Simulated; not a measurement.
Rhombohedral A7 As: band gap by level of theory

No measured gap is used here. The r²SCAN0 and Hartree–Fock rows are at those levels' own relaxed cells, the others at the measured cell.

| level (code) | value (eV) | cell (Å³/atom) |
|---|---|---|
| LDA+SOC | 0.00 | 21.52 |
| PBE+SOC | 0.00 | 21.52 |
| PBEsol+SOC | 0.00 | 21.52 |
| RPBE | 0.00 | 21.52 |
| r²SCAN+SOC | 0.00 | 21.52 |
| r²SCAN0 | … | 28.59 |
| Hartree–Fock | … | 42.62 |

Question: What belongs in the gaps?

Answer: 
- r²SCAN0, value (eV): 2.05 (indirect)
- Hartree–Fock, value (eV): 7.54 (indirect)

Computed values are for a static lattice. Spin–orbit coupling is included only where a level's name says +SOC; with heavier elements it mostly lowers gaps and can invert bands. A gap of zero means that the bands touch or overlap; how far they overlap is not shown.  r²SCAN0, Hartree–Fock: the cell comes from a level without a dispersion term, which matters for the spacing of layers. In both cells the layers have moved far apart, so these gaps reflect the expanded structure as well as the functional, and don't show what either level gives at the measured cell, where arsenic is a semimetal. Values are at the measured cell; r²SCAN0 at the level's own equilibrium cell; Hartree–Fock at the level's own equilibrium cell. Cutoffs and k meshes differ between the levels. The program's density-functional and Hartree–Fock values are scalar-relativistic unless marked +SOC, with PAW data made under PBE.
